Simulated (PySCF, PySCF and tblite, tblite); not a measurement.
# C6H10: conformers and averaged spectra

Aim: find the conformers of C6H10 (`C#CCCCC`), weigh them, and average their properties.

Programs: PySCF 2.14.0 with density-fitted response routines of our own, and tblite 0.8.0. All values are computed, except where a source is named. Atoms count from 0 throughout.

### Step 1. The starting structure

16 atoms, charge 0, multiplicity 1; geometry from: MMFF94s geometry.

Bonds of the start (Å): C0–C1 1.22, C0–H6 1.06, C1–C2 1.45, C2–C3 1.53, C2–H7 1.10, C2–H8 1.10, C3–C4 1.55, C3–H10 1.09, C3–H9 1.10, C4–C5 1.53, C4–H11 1.09, C4–H12 1.10, C5–H13 1.09, C5–H14 1.09, C5–H15 1.09.

### Step 2. GFN2-xTB relaxation, conformer 1

The job: settings as JSON, then the geometry in Å.

```
{"job": {"xc": "GFN2-xTB", "basis": "xTB", "kind": "relax"}, "charge": 0, "multiplicity": 1}
C      3.076300    -0.163700     0.695800
C      2.163500     0.437500     0.157100
C      1.079900     1.161300    -0.479500
C     -0.137400     0.277100    -0.775400
C     -0.872600    -0.161900     0.513500
C     -2.102400    -1.000800     0.179300
H      3.866100    -0.685100     1.163300
H      1.440100     1.581300    -1.427700
H      0.774200     2.014000     0.137900
H      0.173200    -0.619400    -1.325700
H     -0.836700     0.821800    -1.409700
H     -0.209200    -0.744800     1.154900
H     -1.188300     0.726700     1.082300
H     -2.604200    -1.296800     1.100800
H     -1.820700    -1.901200    -0.356700
H     -2.809400    -0.437000    -0.421800
```

The run is started by

```
> OMP_NUM_THREADS=1 python ens_run.py task.json out
```

One launch serves the whole session.

Log:

```text
step      E/eV     max force
  0    -486.36592    2.146
  1    -486.27366    5.979
  2    -486.39860    0.335
  3    -486.40235    0.188
  4    -486.40905    0.202
  5    -486.41021    0.117
  6    -486.41132    0.063
  7    -486.41166    0.061
  8    -486.41196    0.043
  9    -486.41211    0.029
 10    -486.41211    0.029
 11    -486.41220    0.025
 12    -486.41242    0.095
 13    -486.41239    0.183
 14    -486.41257    0.035
 15    -486.41267    0.033
 16    -486.41292    0.109
 17    -486.41307    0.099
 18    -486.41321    0.044
 19    -486.41334    0.055
 20    -486.41352    0.099
 21    -486.41369    0.090
 22    -486.41382    0.045
 23    -486.41391    0.032
 24    -486.41406    0.094
 25    -486.41429    0.151
 26    -486.41462    0.161
 27    -486.41493    0.097
 28    -486.41515    0.041
 29    -486.41530    0.063
 30    -486.41544    0.086
 31    -486.41558    0.061
 32    -486.41569    0.029
 33    -486.41581    0.047
 34    -486.41592    0.071
 35    -486.41602    0.057
 36    -486.41608    0.020
 37    -486.41612    0.022
 38    -486.41616    0.044
 39    -486.41621    0.046
 40    -486.41626    0.025
 41    -486.41631    0.022
 42    -486.41638    0.052
 43    -486.41649    0.089
 44    -486.41664    0.100
 45    -486.41680    0.068
 46    -486.41692    0.025
 47    -486.41701    0.041
 48    -486.41711    0.067
 49    -486.41720    0.062
 50    -486.41726    0.029
 51    -486.41728    0.009
 52    -486.41729    0.015
 53    -486.41730    0.020
 54    -486.41731    0.016
 55    -486.41732    0.005
 56    -486.41732    0.004
```

The energy fell by 0.051 eV, and the atoms moved 0.08 Å (root mean square).

**GFN2-xTB relaxation, conformer 2**

The job: settings as JSON, then the geometry in Å.

```
{"job": {"xc": "GFN2-xTB", "basis": "xTB", "kind": "relax"}, "charge": 0, "multiplicity": 1}
C      3.612000     0.384800    -0.171000
C      2.519400    -0.052400     0.102400
C      1.213800    -0.608000     0.463400
C      0.083400     0.199100    -0.217400
C     -1.291500    -0.374900     0.156800
C     -2.412600     0.415500    -0.516900
H      4.561800     0.785500    -0.424500
H      1.082600    -0.579300     1.552900
H      1.156400    -1.657500     0.150600
H      0.212100     0.173700    -1.294100
H      0.138400     1.241900     0.097200
H     -1.359400    -1.424700    -0.162600
H     -1.435800    -0.348700     1.246400
H     -3.377000    -0.005600    -0.247100
H     -2.318100     0.394900    -1.602600
H     -2.393100     1.464700    -0.184100
```

Log:

```text
step      E/eV     max force
  0    -486.37952    0.867
  1    -486.38452    2.004
  2    -486.40254    0.436
  3    -486.40794    0.287
  4    -486.41087    0.097
  5    -486.41232    0.089
  6    -486.41300    0.067
  7    -486.41347    0.038
  8    -486.41347    0.038
  9    -486.41357    0.030
 10    -486.41371    0.080
 11    -486.41368    0.153
 12    -486.41378    0.030
 13    -486.41382    0.022
 14    -486.41391    0.050
 15    -486.41395    0.037
 16    -486.41399    0.017
 17    -486.41401    0.021
 18    -486.41404    0.028
 19    -486.41406    0.021
 20    -486.41408    0.013
 21    -486.41411    0.012
 22    -486.41413    0.021
 23    -486.41414    0.017
 24    -486.41415    0.006
 25    -486.41416    0.005
 26    -486.41416    0.010
 27    -486.41417    0.013
 28    -486.41417    0.010
 29    -486.41418    0.007
 30    -486.41419    0.007
 31    -486.41419    0.010
 32    -486.41420    0.010
 33    -486.41420    0.007
 34    -486.41421    0.006
 35    -486.41421    0.007
 36    -486.41422    0.008
 37    -486.41423    0.006
 38    -486.41423    0.004
 39    -486.41423    0.004
 40    -486.41424    0.006
 41    -486.41424    0.007
 42    -486.41425    0.007
 43    -486.41425    0.005
 44    -486.41425    0.006
 45    -486.41426    0.008
 46    -486.41426    0.006
 47    -486.41426    0.005
 48    -486.41427    0.003
```

Gain 0.035 eV; displacement 0.02 Å root mean square.

### Step 3. GFN2-xTB relaxation, conformer 3

The job: settings as JSON, then the geometry in Å.

```
{"job": {"xc": "GFN2-xTB", "basis": "xTB", "kind": "relax"}, "charge": 0, "multiplicity": 1}
C      3.475700     0.393900    -0.430500
C      2.261900     0.409400    -0.474500
C      0.805500     0.414600    -0.507100
C      0.208600    -0.646600     0.400000
C     -1.315200    -0.766900     0.323000
C     -2.049300     0.472300     0.809600
H      4.533000     0.392600    -0.402100
H      0.468800     0.253300    -1.536400
H      0.445000     1.407200    -0.212400
H      0.497300    -0.457400     1.452300
H      0.637100    -1.631800     0.146700
H     -1.614600    -0.976700    -0.717200
H     -1.641800    -1.622400     0.926600
H     -1.845600     1.337100     0.168800
H     -1.746400     0.732300     1.836300
H     -3.127600     0.298200     0.823500
```

Log:

```text
step      E/eV     max force
  0    -486.34545    1.658
  1    -486.30664    4.459
  2    -486.37903    0.358
  3    -486.38206    0.183
  4    -486.38549    0.203
  5    -486.38775    0.181
  6    -486.38873    0.082
  7    -486.38916    0.049
  8    -486.38940    0.046
  9    -486.38960    0.036
 10    -486.38960    0.036
 11    -486.38967    0.069
 12    -486.38977    0.052
 13    -486.38987    0.033
 14    -486.39008    0.055
 15    -486.39024    0.059
 16    -486.39042    0.044
 17    -486.39057    0.033
 18    -486.39073    0.040
 19    -486.39085    0.042
 20    -486.39095    0.024
 21    -486.39100    0.018
 22    -486.39102    0.011
 23    -486.39103    0.009
 24    -486.39104    0.008
 25    -486.39105    0.009
 26    -486.39106    0.010
 27    -486.39107    0.008
 28    -486.39108    0.007
 29    -486.39108    0.006
 30    -486.39108    0.007
 31    -486.39109    0.007
 32    -486.39109    0.006
 33    -486.39110    0.005
 34    -486.39110    0.006
 35    -486.39110    0.006
 36    -486.39111    0.005
 37    -486.39111    0.004
```

The energy fell by 0.046 eV, and the atoms moved 0.02 Å (root mean square).

**GFN2-xTB relaxation, conformer 4**

The job: settings as JSON, then the geometry in Å.

```
{"job": {"xc": "GFN2-xTB", "basis": "xTB", "kind": "relax"}, "charge": 0, "multiplicity": 1}
C      2.819200     0.977000    -0.249200
C      1.963200     0.143000    -0.414000
C      0.948700    -0.897400    -0.597200
C     -0.081700    -0.916500     0.530600
C     -0.942200     0.335200     0.687300
C     -1.815800     0.618700    -0.538000
H      3.558500     1.730000    -0.113400
H      1.436000    -1.868800    -0.649200
H      0.444000    -0.752100    -1.562500
H      0.437600    -1.093600     1.494000
H     -0.745200    -1.788900     0.389900
H     -1.598000     0.207700     1.553600
H     -0.316100     1.210300     0.897800
H     -1.202600     0.877400    -1.412500
H     -2.479700     1.473000    -0.330000
H     -2.433600    -0.246100    -0.773200
```

Log:

```text
step      E/eV     max force
  0    -486.34379    0.889
  1    -486.36123    1.363
  2    -486.36141    1.392
  3    -486.37533    0.264
  4    -486.37831    0.167
  5    -486.38267    0.214
  6    -486.38369    0.107
  7    -486.38446    0.072
  8    -486.38493    0.096
  9    -486.38544    0.078
 10    -486.38594    0.063
 11    -486.38660    0.073
 12    -486.38732    0.092
 13    -486.38796    0.093
 14    -486.38841    0.057
 15    -486.38877    0.058
 16    -486.38916    0.062
 17    -486.38956    0.057
 18    -486.38987    0.040
 19    -486.39010    0.034
 20    -486.39010    0.034
 21    -486.39020    0.030
 22    -486.39031    0.226
 23    -486.39055    0.099
 24    -486.39065    0.031
 25    -486.39075    0.030
 26    -486.39099    0.084
 27    -486.39115    0.071
 28    -486.39130    0.033
 29    -486.39145    0.038
 30    -486.39162    0.067
 31    -486.39175    0.057
 32    -486.39185    0.024
 33    -486.39195    0.032
 34    -486.39208    0.067
 35    -486.39224    0.077
 36    -486.39240    0.051
 37    -486.39254    0.032
 38    -486.39270    0.063
 39    -486.39289    0.084
 40    -486.39308    0.065
 41    -486.39323    0.031
 42    -486.39333    0.034
 43    -486.39342    0.055
 44    -486.39350    0.049
 45    -486.39357    0.022
 46    -486.39363    0.024
 47    -486.39368    0.036
 48    -486.39372    0.033
 49    -486.39374    0.016
 50    -486.39376    0.009
 51    -486.39377    0.015
 52    -486.39379    0.020
 53    -486.39381    0.018
 54    -486.39384    0.014
 55    -486.39387    0.017
 56    -486.39390    0.022
 57    -486.39395    0.026
 58    -486.39402    0.025
 59    -486.39409    0.025
 60    -486.39415    0.020
 61    -486.39419    0.020
 62    -486.39423    0.015
 63    -486.39427    0.016
 64    -486.39430    0.011
 65    -486.39431    0.008
 66    -486.39432    0.006
 67    -486.39433    0.007
 68    -486.39434    0.009
 69    -486.39434    0.010
 70    -486.39435    0.006
 71    -486.39435    0.005
 72    -486.39436    0.005
 73    -486.39436    0.006
 74    -486.39436    0.004
```

Relaxing gained 0.051 eV and moved the atoms by 0.08 Å on average (rms).

### Step 4. GFN2-xTB relaxation, conformer 5

The job: settings as JSON, then the geometry in Å.

```
{"job": {"xc": "GFN2-xTB", "basis": "xTB", "kind": "relax"}, "charge": 0, "multiplicity": 1}
C      1.676100     2.205000     0.288200
C      1.503500     1.027300     0.391400
C      1.335700    -0.433200     0.545000
C      0.385800    -1.005600    -0.524300
C     -1.105200    -0.930000    -0.161100
C     -1.670000     0.482900    -0.136500
H      1.808400     3.262600     0.185600
H      0.976800    -0.669900     1.552900
H      2.313800    -0.908800     0.433000
H      0.623800    -2.079900    -0.617900
H      0.565600    -0.556200    -1.497500
H     -1.664900    -1.503200    -0.919200
H     -1.295200    -1.415500     0.805300
H     -2.750200     0.449500    -0.031300
H     -1.434900     1.033900    -1.053700
H     -1.276600     1.050100     0.728600
```

Log:

```text
step      E/eV     max force
  0    -486.30580    1.134
  1    -486.30851    2.885
  2    -486.34400    0.387
  3    -486.35175    0.300
  4    -486.35662    0.130
  5    -486.35972    0.106
  6    -486.36079    0.101
  7    -486.36196    0.075
  8    -486.36262    0.077
  9    -486.36321    0.067
 10    -486.36377    0.077
 11    -486.36459    0.087
 12    -486.36566    0.085
 13    -486.36676    0.088
 14    -486.36759    0.085
 15    -486.36818    0.067
 16    -486.36874    0.053
 17    -486.36928    0.063
 18    -486.36973    0.052
 19    -486.37009    0.045
 20    -486.37042    0.052
 21    -486.37072    0.040
 22    -486.37072    0.040
 23    -486.37084    0.048
 24    -486.37090    0.162
 25    -486.37109    0.040
 26    -486.37118    0.042
 27    -486.37142    0.041
 28    -486.37155    0.033
 29    -486.37175    0.033
 30    -486.37194    0.051
 31    -486.37212    0.047
 32    -486.37226    0.027
 33    -486.37241    0.027
 34    -486.37255    0.030
 35    -486.37265    0.028
 36    -486.37272    0.021
 37    -486.37278    0.022
 38    -486.37286    0.030
 39    -486.37296    0.031
 40    -486.37305    0.029
 41    -486.37315    0.027
 42    -486.37327    0.030
 43    -486.37340    0.035
 44    -486.37351    0.026
 45    -486.37357    0.018
 46    -486.37361    0.012
 47    -486.37364    0.016
 48    -486.37366    0.014
 49    -486.37368    0.013
 50    -486.37370    0.010
 51    -486.37371    0.009
 52    -486.37372    0.007
 53    -486.37373    0.007
 54    -486.37374    0.008
 55    -486.37375    0.010
 56    -486.37376    0.010
 57    -486.37377    0.008
 58    -486.37377    0.007
 59    -486.37378    0.008
 60    -486.37379    0.009
 61    -486.37380    0.008
 62    -486.37381    0.009
 63    -486.37381    0.009
 64    -486.37382    0.011
 65    -486.37383    0.010
 66    -486.37384    0.007
 67    -486.37385    0.009
 68    -486.37386    0.009
 69    -486.37388    0.014
 70    -486.37391    0.018
 71    -486.37395    0.017
 72    -486.37398    0.014
 73    -486.37400    0.011
 74    -486.37402    0.012
 75    -486.37404    0.010
 76    -486.37405    0.009
 77    -486.37406    0.008
 78    -486.37407    0.008
 79    -486.37408    0.009
 80    -486.37410    0.010
 81    -486.37411    0.009
 82    -486.37412    0.009
 83    -486.37413    0.008
 84    -486.37414    0.010
 85    -486.37415    0.008
 86    -486.37416    0.008
 87    -486.37417    0.007
 88    -486.37418    0.016
 89    -486.37418    0.027
 90    -486.37419    0.005
 91    -486.37419    0.004
 92    -486.37419    0.003
```

Relaxing gained 0.068 eV and moved the atoms by 0.09 Å on average (rms).

### Step 5. Shieldings, conformer 1: CAM-B3LYP/pcSseg-1 in chloroform

The job: settings as JSON, then the geometry in Å.

```
{"job": {"xc": "CAM-B3LYP", "basis": "pcSseg-1", "solvent": "chloroform", "kind": "nmr", "pop": true}, "charge": 0, "multiplicity": 1}
C      2.956490    -0.203940     0.726986
C      2.109882     0.433084     0.171063
C      1.072754     1.180295    -0.510969
C     -0.158624     0.311272    -0.790360
C     -0.840747    -0.146404     0.496151
C     -2.052105    -1.024401     0.208811
H      3.703455    -0.753772     1.216655
H      1.477981     1.559992    -1.453859
H      0.787967     2.037120     0.107363
H      0.144295    -0.563997    -1.369917
H     -0.866665     0.885565    -1.393140
H     -0.120879    -0.700477     1.102532
H     -1.154389     0.728946     1.070739
H     -2.531306    -1.332612     1.135088
H     -1.754038    -1.917214    -0.336768
H     -2.781669    -0.484512    -0.391787
```

Log:

```text
coarse grid: 12720 points
cycle   1  E = -234.3395465932  dE =  7.034e-01  |g| = 3.491e-01  |ddm| = 3.520e+00
cycle   2  E = -234.3577974796  dE = -1.825e-02  |g| = 2.481e-01  |ddm| = 6.536e-01
cycle   3  E = -234.3726857498  dE = -1.489e-02  |g| = 4.239e-02  |ddm| = 2.015e-01
cycle   4  E = -234.3729425532  dE = -2.568e-04  |g| = 2.923e-02  |ddm| = 5.397e-02
cycle   5  E = -234.3731401008  dE = -1.975e-04  |g| = 5.727e-03  |ddm| = 2.126e-02
cycle   6  E = -234.3731474790  dE = -7.378e-06  |g| = 1.238e-03  |ddm| = 5.340e-03
final grid: 120968 points
cycle   7  E = -234.4270173153  dE = -2.970e-05  |g| = 4.438e-03  |ddm| = 2.349e-02
cycle   8  E = -234.4270178551  dE = -5.399e-07  |g| = 4.246e-03  |ddm| = 6.825e-03
cycle   9  E = -234.4270222633  dE = -4.408e-06  |g| = 6.581e-04  |ddm| = 3.174e-03
cycle  10  E = -234.4270223544  dE = -9.104e-08  |g| = 2.037e-04  |ddm| = 4.989e-04
cycle  11  E = -234.4270223639  dE = -9.509e-09  |g| = 3.932e-05  |ddm| = 1.712e-04
cycle  12  E = -234.4270223643  dE = -3.974e-10  |g| = 5.555e-06  |ddm| = 3.756e-05
converged SCF energy = -234.4270223643

GIAO shielding tensors (ppm)
atom      isotropic    diamagn.    paramagn.     s11        s22        s33       span
  0 C      109.209     257.111    -147.902     34.407     38.429    254.791    220.385
  1 C       91.968     265.247    -173.280    -14.248     -5.700    295.850    310.098
  2 C      164.564     247.701     -83.136    153.882    164.242    175.570     21.688
  3 C      149.553     248.635     -99.082    137.780    146.511    164.368     26.588
  4 C      158.641     247.598     -88.957    144.357    161.930    169.637     25.280
  5 C      168.787     244.910     -76.123    157.457    162.117    186.785     29.327
  6 H       30.155      34.067      -3.913     24.730     25.051     40.682     15.952
  7 H       29.194      26.688       2.506     23.566     28.062     35.955     12.389
  8 H       29.605      28.738       0.867     25.221     28.335     35.260     10.039
  9 H       30.408      32.491      -2.084     26.284     30.320     34.619      8.335
 10 H       30.299      32.025      -1.725     25.582     29.803     35.513      9.932
 11 H       29.813      32.862      -3.048     24.312     30.746     34.381     10.069
 12 H       30.620      32.099      -1.479     25.756     30.380     35.724      9.968
 13 H       30.458      28.445       2.013     25.836     27.818     37.719     11.883
 14 H       30.818      29.910       0.908     26.613     29.136     36.705     10.092
 15 H       30.777      29.280       1.497     26.601     28.889     36.841     10.240
```

It took 18 s on 1 thread of Arm Neoverse V2, shared host; peak memory 0.87 GiB.

Key values: HOMO -9.10 eV, LUMO 2.22 eV; dipole 0.92 D.

### Step 6. Shieldings, conformer 2: CAM-B3LYP/pcSseg-1 in chloroform

The job: settings as JSON, then the geometry in Å.

```
{"job": {"xc": "CAM-B3LYP", "basis": "pcSseg-1", "solvent": "chloroform", "kind": "nmr", "pop": false}, "charge": 0, "multiplicity": 1}
C      3.574552     0.392416    -0.178075
C      2.512171    -0.069989     0.120423
C      1.211344    -0.606548     0.463486
C      0.086118     0.189613    -0.205556
C     -1.288295    -0.370983     0.149850
C     -2.408614     0.420574    -0.513264
H      4.511681     0.788719    -0.432517
H      1.090503    -0.576219     1.550772
H      1.164024    -1.652799     0.145993
H      0.223207     0.163301    -1.289174
H      0.148639     1.233623     0.110352
H     -1.346522    -1.415321    -0.167342
H     -1.420245    -0.346349     1.234601
H     -3.378737     0.006427    -0.248169
H     -2.306740     0.391625    -1.596059
H     -2.380685     1.460855    -0.195953
```

Log:

```text
coarse grid: 12720 points
cycle   1  E = -234.3403179210  dE =  6.991e-01  |g| = 3.474e-01  |ddm| = 3.586e+00
cycle   2  E = -234.3587186419  dE = -1.840e-02  |g| = 2.450e-01  |ddm| = 6.697e-01
cycle   3  E = -234.3730779000  dE = -1.436e-02  |g| = 4.576e-02  |ddm| = 1.994e-01
cycle   4  E = -234.3733734166  dE = -2.955e-04  |g| = 3.144e-02  |ddm| = 5.840e-02
cycle   5  E = -234.3736040852  dE = -2.307e-04  |g| = 5.264e-03  |ddm| = 2.211e-02
cycle   6  E = -234.3736103800  dE = -6.295e-06  |g| = 1.158e-03  |ddm| = 5.122e-03
final grid: 120968 points
cycle   7  E = -234.4275547058  dE = -2.972e-05  |g| = 4.312e-03  |ddm| = 2.146e-02
cycle   8  E = -234.4275555674  dE = -8.617e-07  |g| = 3.973e-03  |ddm| = 6.752e-03
cycle   9  E = -234.4275594582  dE = -3.891e-06  |g| = 5.576e-04  |ddm| = 2.961e-03
cycle  10  E = -234.4275595194  dE = -6.124e-08  |g| = 2.297e-04  |ddm| = 4.725e-04
cycle  11  E = -234.4275595316  dE = -1.218e-08  |g| = 4.466e-05  |ddm| = 2.241e-04
cycle  12  E = -234.4275595321  dE = -5.249e-10  |g| = 5.967e-06  |ddm| = 4.810e-05
converged SCF energy = -234.4275595321

GIAO shielding tensors (ppm)
atom      isotropic    diamagn.    paramagn.     s11        s22        s33       span
  0 C      110.612     256.799    -146.187     37.438     39.586    254.813    217.376
  1 C       91.958     260.230    -168.272    -15.440     -7.019    298.334    313.774
  2 C      164.088     249.201     -85.113    148.483    163.030    180.752     32.269
  3 C      146.664     249.512    -102.847    124.431    143.138    172.424     47.993
  4 C      156.744     246.685     -89.941    144.619    154.459    171.153     26.534
  5 C      168.595     244.341     -75.746    156.952    162.172    186.660     29.708
  6 H       30.171      33.728      -3.557     24.906     24.942     40.664     15.758
  7 H       29.534      28.585       0.949     24.253     29.853     34.497     10.244
  8 H       29.536      28.409       1.127     24.252     29.860     34.496     10.244
  9 H       30.217      32.981      -2.763     25.928     31.159     33.564      7.636
 10 H       30.219      33.064      -2.846     25.929     31.162     33.565      7.635
 11 H       30.464      31.377      -0.913     25.641     30.511     35.240      9.599
 12 H       30.466      31.470      -1.004     25.639     30.518     35.241      9.602
 13 H       30.505      27.352       3.153     25.912     27.772     37.830     11.918
 14 H       30.768      29.349       1.419     26.671     29.094     36.539      9.868
 15 H       30.769      29.428       1.342     26.673     29.095     36.541      9.868
```

Wall time 16 s (1 thread of Arm Neoverse V2, shared host); peak memory 0.91 GiB.

Key values: HOMO -9.11 eV, LUMO 2.30 eV; dipole 1.07 D.

(Part 1 of 3 ends here.)
